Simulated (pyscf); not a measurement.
Single points on ωB97X-D3(BJ)/def2-SVP structures (PySCF, gas phase).

Q: PBE/def2-TZVP puts the barrier of HO–SiH₃ (SMILES O[SiH3]) + HO–Zn–OH (SMILES [OH][Zn][OH]) → HO–SiH₂–O–Zn–OH (SMILES O[SiH2][O][Zn][OH]) + H₂ (SMILES [H][H]) (multi-bond step; singlet surface; H–O, O–Zn, H–Si broken, O–Zn, H–H, O–Si formed) at 39.8 kJ/mol and the reaction energy at -100.0 kJ/mol, from the separated reactants. What do r²SCAN/def2-TZVP, M06-2X/def2-TZVP, ωB97M-D3(BJ)/def2-TZVP give on the same structures?

A: r²SCAN: ΔE‡ = 24.8 kJ/mol, ΔE = -122.3 kJ/mol; M06-2X: ΔE‡ = 18.2 kJ/mol, ΔE = -139.7 kJ/mol; ωB97M-D3(BJ): ΔE‡ = 39.4 kJ/mol, ΔE = -116.4 kJ/mol. PBE's barrier matches one of them and lies within 21.6 kJ/mol of the others. Its reaction energy lies over all of them, by 16.4 to 39.7 kJ/mol. On the reactant side the descent ends in an adduct with a O–Zn, O–Si contact, 71.2 kJ/mol under the separated species and 100.8 kJ/mol under the saddle at ωB97X-D3(BJ)/def2-TZVP. On the product side the descent ends in HO–SiH₂–O–Zn–OH with H₂ beside it (not fully relaxed), 3.9 kJ/mol under the separated species and 161.5 kJ/mol under the saddle at ωB97X-D3(BJ)/def2-TZVP. What is counted as formed (O–Zn, O–Si) is already present as a longer contact in the reactant adduct; forming that adduct is a step of its own. At the saddle there is also a short H–Si contact that neither side keeps. At ωB97X-D3(BJ) the barrier from the zero used here is 29.7 kJ/mol. In HO–SiH₂–O–Zn–OH, the OH oxygen on Si also coordinates to Zn, which closes a four-membered Si–O–Zn–O ring and holds Si and Zn close to each other; there is no Si–Zn bond. One saddle was located; it need not be the lowest between these sides. Elements up to Kr have no core potential and no relativistic terms here.
